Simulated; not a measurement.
## A rate constant, worked out

An elementary step of AlH3O2, singlet (AlH₃O₂ ([OH][AlH][OH]) → AlHO₂ ([O][Al][OH]) + H₂; Al–H, O–H broken or loosened, H–H formed or tightened). The start structure is the reactant molecule, and the electronic barrier above it is 2.998 eV by CCSD(T) at an estimated basis limit (MP2 extrapolated from triple and quadruple zeta, plus CCSD(T) − MP2 in triple zeta). Basis: def2-TZVPP and def2-QZVPP; cores frozen in the correlated methods. Extrapolation: Hartree–Fock as exp(−7.88 √X), correlation as X^−2.97. Harmonic wavenumbers at PBE0-D4/def2-TZVP, in cm⁻¹:

Start: 236, 334, 375, 505, 570, 633, 691, 801, 932, 1980, 3960, 3968.

Saddle: 687i, 195, 225, 267, 512, 720, 787, 1010, 1156, 1703, 2640, 3981.

(1) Work out the transition-state-theory rate constant at 500 K from these numbers alone (harmonic vibrations; rotation, path degeneracy and anharmonicity left out), and the Wigner tunnelling factor. Use 1 cm⁻¹ = 1.2398 × 10⁻⁴ eV and k_B = 8.617 × 10⁻⁵ eV/K.

T1 diagnostic: at most 0.022.

Answers

(1) Zero-point energies, half the sums: start 14985/2 cm⁻¹ = 0.9290 eV; saddle, real modes only, 13196/2 cm⁻¹ = 0.8180 eV.
Barrier with zero-point energy: 2.998 + 0.8180 − 0.9290 = 2.8870 eV.
k_BT = 0.04309 eV, so the barrier is 67.00 k_BT.
Vibrational partition functions from the zero-point level, ln q = −Σ ln(1 − exp(−hν/k_BT)): start 2.590, saddle 2.815.
k = (k_BT/h) exp(ln q‡ − ln q) exp(−E0/k_BT), with log₁₀(k_BT/h in s⁻¹) = 13.02: log₁₀ k = 13.02 + (0.225 − 67.00)/2.3026 = -15.98, so k ≈ 1 × 10^(-16) s⁻¹.
Wigner factor: 1 + (hν‡/k_BT)²/24 = 1 + (1.98)²/24 = 1.16. A change of 1 kcal/mol (0.043 eV) in the barrier would change k by a factor of 2.7 at this temperature.

Labels in which every atom is bracketed show which atoms are joined, not bond orders.

For scale, one of the runs: CCSD(T)/def2-TZVPP, 146 basis functions (an equivalent command: `dft run in.yaml --threads 2`). The run took 18 s on 2 CPU threads (shared host), with 0.87 GiB of host memory at its peak.
